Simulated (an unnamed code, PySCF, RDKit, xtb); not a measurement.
# Which structure has the formula C2H4Li+?, part 2 of 2

Task: start from the formula C2H4Li+ (charge +1), draw up candidate structures, narrow them down in stages, and characterise the one that lies lowest at 298.15 K.

xtb, the unnamed code and PySCF; isolated molecules.

## Step 12: Density, orbitals and dipole (PBE0/def2-TZVPD)

Input file input.yaml:

```yaml
crystal:
  periodic: [false, false, false]
  atoms:
    - {symbol: C, position_ang: [-0.033362, 0.602747, 0.787826]}
    - {symbol: C, position_ang: [-0.229180, 0.404130, -0.518046]}
    - {symbol: Li, position_ang: [1.554436, -0.987177, 0.108070]}
    - {symbol: H, position_ang: [-0.945116, -0.329976, -0.880264]}
    - {symbol: H, position_ang: [0.251351, 1.029930, -1.266468]}
    - {symbol: H, position_ang: [-0.582574, 0.037701, 1.537328]}
    - {symbol: H, position_ang: [0.613895, 1.397574, 1.151113]}
basis:
  gaussian: {orbitals: def2-TZVPD}
total_charge: 1
hamiltonian: {xc: {name: PBE0}}
output: {forces: true, orbitals: {seedname: orbitals}}
```

Started as:

```sh
dft run input.yaml --threads 2 --pin off --max-ram 4350MiB --events-out events.jsonl --progress --plain --runs-dir runs
```

Standard output, cut to the lines that bear on the results:

```text
Warning: RAYON_NUM_THREADS=2 ignored (pool sized by the plan → 2); use --threads N
Functional definition: PBE0
  name "PBE0"
[...]
717 factors; their error is unknown
[...]
mean field -2335.03348602 eV, -85.8108978688 hartree, gradient 1.2e-5 eV, S^2 0.000000; 0 other end points of the search recorded, 0 dependent functions left out
[...]
reference -2335.03351111 eV, -85.8108987909 hartree; 9, 9 occupied and 118, 118 virtual orbitals, 717 factors
Total energy: -2335.03351111 eV, -85.8108987909 hartree
Atom 0 at    -0.033362     0.602747     0.787826 Å, force    -0.013065     0.012778     0.005449 eV/Å
Atom 1 at    -0.229180     0.404130    -0.518046 Å, force    -0.014547     0.011599    -0.005003 eV/Å
Atom 2 at     1.554436    -0.987177     0.108070 Å, force     0.000748    -0.000646     0.000108 eV/Å
Atom 3 at    -0.945116    -0.329976    -0.880264 Å, force     0.003655    -0.009333     0.000094 eV/Å
Atom 4 at     0.251351     1.029930    -1.266468 Å, force     0.009517    -0.002715    -0.002020 eV/Å
Atom 5 at    -0.582574     0.037701     1.537328 Å, force     0.003917    -0.009223     0.001714 eV/Å
Atom 6 at     0.613895     1.397574     1.151113 Å, force     0.009775    -0.002461    -0.000342 eV/Å
Dipole moment:     1.076953    -0.952293    -0.017065 e Å
```

It took 1.1 s on 2 threads of Intel Xeon Platinum 8488C (Sapphire Rapids), shared host.

## Step 13: Frequencies after a tight-binding relaxation (GFN2-xTB)

Input file start.xyz:

```xyz
7
c636
C     -0.033362     0.602747     0.787826
C     -0.229180     0.404130    -0.518046
Li     1.554436    -0.987177     0.108070
H     -0.945116    -0.329976    -0.880264
H      0.251351     1.029930    -1.266468
H     -0.582574     0.037701     1.537328
H      0.613895     1.397574     1.151113
```

Started as:

```sh
xtb start.xyz --gfn 2 --ohess tight --chrg 1
```

Standard output, cut to the lines that bear on the results:

```text
* xtb version 6.7.1
[...]
          :  # basis functions                  16          :
[...]
          :  # electrons                        12          :
[...]
          :  Hamiltonian                  GFN2-xTB          :
[...]
          :  net charge                          1          :
          :  unpaired electrons                  0          :
[...]
   *** convergence criteria satisfied after 10 iterations ***
[...]
   *** GEOMETRY OPTIMIZATION CONVERGED AFTER 5 ITERATIONS ***
[...]
   *** convergence criteria satisfied after 3 iterations ***
[...]
         ::                     SUMMARY                     ::
         :::::::::::::::::::::::::::::::::::::::::::::::::::::
         :: total energy              -6.145811343275 Eh    ::
         :: gradient norm              0.000052523823 Eh/a0 ::
         :: HOMO-LUMO gap              4.387705656837 eV    ::
         ::.................................................::
         :: SCC energy                -6.265427056529 Eh    ::
         :: -> isotropic ES            0.128303330194 Eh    ::
         :: -> anisotropic ES         -0.007903285156 Eh    ::
         :: -> anisotropic XC          0.006264461927 Eh    ::
         :: -> dispersion             -0.001524855658 Eh    ::
         :: repulsion energy           0.119615713254 Eh    ::
         :: add. restraining           0.000000000000 Eh    ::
         :: total charge               1.000000000000 e     ::
         :::::::::::::::::::::::::::::::::::::::::::::::::::::
[...]
         6        2.0000           -0.6209688             -16.8974 (HOMO)
         7                         -0.4597235             -12.5097 (LUMO)
[...]
     #   Z          covCN         q      C6AA      α(0)
     1   6 C        3.474    -0.105    24.730     7.450
     2   6 C        3.474    -0.105    24.727     7.449
     3   3 Li       1.287     0.737    30.037    16.583
     4   1 H        0.925     0.118     1.629     1.996
     5   1 H        0.925     0.118     1.629     1.996
     6   1 H        0.925     0.118     1.629     1.996
     7   1 H        0.925     0.118     1.629     1.996
[...]
          | TOTAL ENERGY               -6.145811343274 Eh   |
          | TOTAL ENTHALPY             -6.090224939304 Eh   |
          | TOTAL FREE ENERGY          -6.121181383987 Eh   |
          | GRADIENT NORM               0.000052532350 Eh/α |
[...]
```

## Step 14: Electronic excitations (TD-PBE0/def2-SVPD)

An in-house driver calls PySCF's response routines at TD-PBE0/def2-SVPD; it has no typed input.

Standard output:

```text
coarse grid: 5728 points
cycle   1  E = -85.7018362385  dE =  2.461e-01  |g| = 1.859e-01  |ddm| = 3.003e+00
cycle   2  E = -85.7048095465  dE = -2.973e-03  |g| = 1.664e-01  |ddm| = 4.970e-01
cycle   3  E = -85.7124391153  dE = -7.630e-03  |g| = 1.316e-02  |ddm| = 2.010e-01
cycle   4  E = -85.7124864584  dE = -4.734e-05  |g| = 3.540e-03  |ddm| = 2.260e-02
cycle   5  E = -85.7124898999  dE = -3.442e-06  |g| = 2.265e-04  |ddm| = 4.352e-03
final grid: 54752 points
cycle   6  E = -85.7227120948  dE = -2.364e-05  |g| = 2.548e-03  |ddm| = 6.892e-02
cycle   7  E = -85.7227122270  dE = -1.322e-07  |g| = 2.537e-03  |ddm| = 7.286e-03
cycle   8  E = -85.7227139855  dE = -1.758e-06  |g| = 1.019e-04  |ddm| = 2.829e-03
cycle   9  E = -85.7227139846  dE =  8.392e-10  |g| = 1.188e-04  |ddm| = 3.373e-04
cycle  10  E = -85.7227139884  dE = -3.722e-09  |g| = 1.791e-05  |ddm| = 1.506e-04
cycle  11  E = -85.7227139884  dE = -8.490e-11  |g| = 1.364e-06  |ddm| = 2.972e-05
converged SCF energy = -85.7227139884

Static polarisability (au): isotropic 25.999, principal 21.745 23.453 32.800

Singlet excitations
state   eV       nm        f      main configurations
  1   7.1834    172.6   0.00006   H-1->L 0.99
  2   7.3891    167.8   0.25902   H->L 0.94
  3   7.5527    164.2   0.07559   H->L+1 0.99
  4   8.5021    145.8   0.05247   H->L+2 0.99
  5   8.8100    140.7   0.00000   H-1->L+1 0.99
  6   8.9354    138.8   0.00295   H-2->L 0.96
  7   9.5897    129.3   0.02335   H->L+4 0.98
  8   9.6921    127.9   0.04174   H->L+3 0.79, H-1->L+2 0.17

Triplet excitations (Tamm-Dancoff, eV): 4.4562 6.6133 7.2761
```

The roots found:

```
excited state  energy (eV)  strength
            1        7.183    0.0001
            2        7.389    0.2590
            3        7.553    0.0756
            4        8.502    0.0525
            5        8.810    0.0000
            6        8.935    0.0029
            7        9.590    0.0233
            8        9.692    0.0417
```

## Step 15: NMR shieldings (GIAO PBE0/pcSseg-1)

An in-house driver calls PySCF's response routines at GIAO PBE0/pcSseg-1; it has no typed input.

Standard output:

```text
coarse grid: 5728 points
cycle   1  E = -85.7427276493  dE =  2.670e-01  |g| = 1.951e-01  |ddm| = 2.025e+00
cycle   2  E = -85.7454852241  dE = -2.758e-03  |g| = 1.802e-01  |ddm| = 2.766e-01
cycle   3  E = -85.7540333444  dE = -8.548e-03  |g| = 1.287e-02  |ddm| = 1.306e-01
cycle   4  E = -85.7540769937  dE = -4.365e-05  |g| = 3.756e-03  |ddm| = 1.106e-02
cycle   5  E = -85.7540802827  dE = -3.289e-06  |g| = 2.006e-04  |ddm| = 2.643e-03
final grid: 54752 points
cycle   6  E = -85.7643633561  dE = -2.099e-05  |g| = 2.798e-03  |ddm| = 1.200e-02
cycle   7  E = -85.7643634590  dE = -1.028e-07  |g| = 2.770e-03  |ddm| = 3.620e-03
cycle   8  E = -85.7643654748  dE = -2.016e-06  |g| = 1.344e-04  |ddm| = 1.886e-03
cycle   9  E = -85.7643654753  dE = -4.750e-10  |g| = 1.306e-04  |ddm| = 1.803e-04
cycle  10  E = -85.7643654796  dE = -4.323e-09  |g| = 2.408e-05  |ddm| = 1.009e-04
cycle  11  E = -85.7643654798  dE = -1.436e-10  |g| = 1.651e-06  |ddm| = 1.752e-05
converged SCF energy = -85.7643654798

GIAO shielding tensors (ppm)
atom      isotropic    diamagn.    paramagn.     s11        s22        s33       span
  0 C       40.823     256.291    -215.468    -86.953     36.146    173.276    260.229
  1 C       40.865     256.456    -215.591    -86.891     36.210    173.277    260.168
  2 Li      92.807      97.386      -4.579     87.700     89.107    101.614     13.914
  3 H       24.478      29.695      -5.217     21.421     24.676     27.337      5.915
  4 H       24.478      29.103      -4.625     21.421     24.676     27.337      5.916
  5 H       24.477      29.371      -4.894     21.419     24.676     27.337      5.918
  6 H       24.477      28.779      -4.302     21.419     24.676     27.336      5.918
```

Isotropic shieldings (absolute, not shifts):

```
atoms  shielding (ppm)
   C1             40.8
   C2             40.9
  Li3             92.8
   H4            24.48
   H5            24.48
   H6            24.48
   H7            24.48
```

## Step 16: One electron fewer at the same geometry (PBE0/def2-TZVPD)

Edit input.yaml of step 12 so:

```diff
@@ -11,5 +11,9 @@
 basis:
-  gaussian: {orbitals: def2-TZVPD}
-total_charge: 1
-hamiltonian: {xc: {name: PBE0}}
-output: {forces: true, orbitals: {seedname: orbitals}}
+  gaussian:
+    orbitals: def2-TZVPD
+total_charge: 2
+magnetization:
+  spin_polarized: true
+  initial_magnetization: 1
+hamiltonian:
+  xc: pbe0
```

Started as:

```sh
dft run input.yaml --threads 2 --pin off --max-ram 4350MiB --events-out events.jsonl --progress --plain --runs-dir runs
```

Standard output:

```text
Warning: RAYON_NUM_THREADS=2 ignored (pool sized by the plan → 2); use --threads N
Functional definition: PBE0
  name "PBE0"
  parameter a = 0.25
  parameter kappa = 0.804
  parameter beta = 0.06672455060314922
  exchange = (1 - a)*pbe_x(kappa = kappa, mu = beta*pi^2/3) + a*exact_x
  correlation = pbe_c(beta = beta)
717 factors; their error is unknown
mean field evaluation 1: about -2303.6723 eV, gradient 5.3e1 eV
mean field evaluation 2: about -2304.7308 eV, gradient 5.1e1 eV
mean field evaluation 4: about -2318.3093 eV, gradient 8.9e-1 eV
mean field evaluation 8: about -2318.2934 eV, gradient 5.4e-2 eV
mean field evaluation 16: about -2318.2934 eV, gradient 2.1e-5 eV
mean field -2318.29344904 eV, -85.1957128566 hartree, gradient 2.1e-5 eV, S^2 0.752669; 2 other end points of the search recorded, 0 dependent functions left out
reference -2318.29347032 eV, -85.1957136385 hartree; 9, 8 occupied and 118, 119 virtual orbitals, 717 factors
Total energy: -2318.29347032 eV, -85.1957136385 hartree
```

Run time: 1.7 s. Hardware: 2 threads of Intel Xeon Platinum 8488C (Sapphire Rapids), shared host.

Difference from the parent: 16.74 eV.

## Step 17: One electron more at the same geometry (PBE0/def2-TZVPD)

Edit input.yaml of step 16 so:

```diff
@@ -1 +1,3 @@
+basis:
+  gaussian: {orbitals: def2-TZVPD}
 crystal:
@@ -10,10 +12,5 @@
     - {symbol: H, position_ang: [0.613895, 1.397574, 1.151113]}
-basis:
-  gaussian:
-    orbitals: def2-TZVPD
-total_charge: 2
-magnetization:
-  spin_polarized: true
-  initial_magnetization: 1
-hamiltonian:
-  xc: pbe0
+hamiltonian: {xc: pbe0}
+magnetization: {spin_polarized: true, initial_magnetization: 1}
+total_charge: 0
+scf: {lower_state_search: "off"}
```

Started as:

```sh
dft run input.yaml --threads 2 --pin off --max-ram 4350MiB --events-out events.jsonl --progress --plain --runs-dir runs
```

Standard output, cut to the lines that bear on the results:

```text
Warning: RAYON_NUM_THREADS=2 ignored (pool sized by the plan → 2); use --threads N
Functional definition: PBE0
  name "PBE0"
[...]
717 factors; their error is unknown
[...]
mean field -2339.61198858 eV, -85.9791547343 hartree, gradient 2.3e-6 eV, S^2 0.752547; 0 other end points of the search recorded, 0 dependent functions left out
reference -2339.61203210 eV, -85.9791563336 hartree; 10, 9 occupied and 117, 118 virtual orbitals, 717 factors
Total energy: -2339.61203210 eV, -85.9791563336 hartree
Checks for a lower state left out: stability, starts, cluster_reference, orbital_swaps, neighbouring_geometries, increment
```

Wall time 1.6 s (2 threads of Intel Xeon Platinum 8488C (Sapphire Rapids), shared host).

Parent less the species with the added electron: 4.58 eV.

## Step 18: The triplet at the same geometry (PBE0/def2-TZVPD)

Edit input.yaml of step 17 so:

```diff
@@ -1,3 +1 @@
-basis:
-  gaussian: {orbitals: def2-TZVPD}
 crystal:
@@ -12,5 +10,6 @@
     - {symbol: H, position_ang: [0.613895, 1.397574, 1.151113]}
-hamiltonian: {xc: pbe0}
-magnetization: {spin_polarized: true, initial_magnetization: 1}
-total_charge: 0
-scf: {lower_state_search: "off"}
+basis:
+  gaussian: {orbitals: def2-TZVPD}
+total_charge: 1
+magnetization: {spin_polarized: true, initial_magnetization: 2}
+hamiltonian: {xc: {name: PBE0}}
```

Started as:

```sh
dft run input.yaml --threads 2 --pin off --max-ram 4350MiB --events-out events.jsonl --progress --plain --runs-dir runs
```

Standard output:

```text
Warning: RAYON_NUM_THREADS=2 ignored (pool sized by the plan → 2); use --threads N
Functional definition: PBE0
  name "PBE0"
  parameter a = 0.25
  parameter kappa = 0.804
  parameter beta = 0.06672455060314922
  exchange = (1 - a)*pbe_x(kappa = kappa, mu = beta*pi^2/3) + a*exact_x
  correlation = pbe_c(beta = beta)
717 factors; their error is unknown
mean field evaluation 1: about -2319.1286 eV, gradient 4.9e1 eV
mean field evaluation 2: about -2310.3094 eV, gradient 5.5e1 eV
mean field evaluation 4: about -2330.6391 eV, gradient 1.3e0 eV
mean field evaluation 8: about -2330.6541 eV, gradient 1.9e-2 eV
mean field evaluation 16: about -2330.6373 eV, gradient 8.5e-5 eV
mean field -2330.63727834 eV, -85.6493402165 hartree, gradient 8.5e-5 eV, S^2 2.007607; 0 other end points of the search recorded, 0 dependent functions left out
reference -2330.63731820 eV, -85.6493416811 hartree; 10, 8 occupied and 117, 119 virtual orbitals, 717 factors
Total energy: -2330.63731820 eV, -85.6493416811 hartree
```

Wall time 1.5 s (2 threads of Intel Xeon Platinum 8488C (Sapphire Rapids), shared host).

It lies 4.40 eV above the singlet.

## Step 19: Stability of the closed-shell solution (PBE0/def2-SVP)

Input file job.py:

```python
# C2H4Li
from pyscf import gto, dft

mol = gto.M(
    atom=[
    ('C', (-0.033362, 0.602747, 0.787826)),
    ('C', (-0.229180, 0.404130, -0.518046)),
    ('Li', (1.554436, -0.987177, 0.108070)),
    ('H', (-0.945116, -0.329976, -0.880264)),
    ('H', (0.251351, 1.029930, -1.266468)),
    ('H', (-0.582574, 0.037701, 1.537328)),
    ('H', (0.613895, 1.397574, 1.151113)),
],
    verbose=3,
    charge=1,
    max_memory=3100,
    spin=0,
    basis='def2-svp',
)

calc0 = dft.RKS(mol)
calc0.xc = 'pbe0'
calc0 = calc0.density_fit(auxbasis='def2-universal-jkfit')
calc0.max_cycle = 100
calc0.grids.level = 3
calc0.kernel()
if not calc0.converged:
    calc0 = calc0.newton().run(calc0.mo_coeff, calc0.mo_occ)

e_final = calc0.e_tot
print('E = %.10f Eh' % e_final)
mo_i, mo_e, stable_i, stable_e = calc0.stability(internal=True, external=True, return_status=True)
print('stable: internal', stable_i, 'external', stable_e)
```

Started as:

```sh
OMP_NUM_THREADS=2 python job.py
```

Standard output:

```text
converged SCF energy = -85.7174242013213
E = -85.7174242013 Eh
<class 'pyscf.df.df_jk.DFRKS'> wavefunction is stable in the internal stability analysis
<class 'pyscf.df.df_jk.DFRKS'> wavefunction is stable in the real -> complex stability analysis
<class 'pyscf.df.df_jk.DFRKS'> wavefunction is stable in the RHF/RKS -> UHF/UKS stability analysis
stable: internal True external True
```

## Step 20: Summary of results

This closing draws on all 2 parts.

| quantity | value |
| --- | --- |
| lowest structure found | [Li]1[CH2][CH2]1 ‡, singlet, C2v |
| next finalist | [H]1[H][Li]12[CH][CH]2 ‡, singlet, 34.6 kcal/mol higher in G |
| share at equilibrium, among the finalists | 100.0 % |
| funnel | 8 starts, 5 minima at GFN2-xTB, 8 screening runs, 3 relaxed, 2 ranked |
| harmonic wavenumbers, lowest and highest (PBE0-D4/def2-TZVP) | 148 and 3234 cm⁻¹ |
| rotational constants, same geometry | 0.8294, 0.53, 0.3728 cm⁻¹ |
| HOMO energy (PBE0/def2-TZVPD) | -14.09 eV |
| LUMO energy (PBE0/def2-TZVPD) | -6.27 eV |
| HOMO–LUMO gap (PBE0/def2-TZVPD) | 7.83 eV |
| lowest excitation (TD-PBE0/def2-SVPD) | 7.18 eV (f = 0.000) |
| strongest of the states computed, same level | 7.39 eV (f = 0.259) |
| lowest triplet excitation, same level, Tamm-Dancoff | 4.46 eV |
| vertical ionisation energy | 16.74 eV |
| vertical recombination energy (electron added) | 4.58 eV |
| vertical triplet less singlet | +4.40 eV |

The search ends on `[Li]1[CH2][CH2]1` ‡. Among the finalists first place is clear (34.6 kcal/mol); structures outside the list aren't covered. PBE0-D4/def2-TZVP, HF/def2-TZVPP and MP2/def2-TZVPP already put its bonding pattern lowest among the structures in one piece. Lowest found is not proven lowest: the search is finite, and each finalist counts with one conformer. Patterns outside the rules of the enumeration were met only by chance. Bonds to the alkali or alkaline-earth atom are largely ionic, and its place along soft bends is ill-defined.

‡ marks the bonded skeleton alone, with all bonds drawn single: no Lewis structure was assigned that passes a check against the bond lengths.
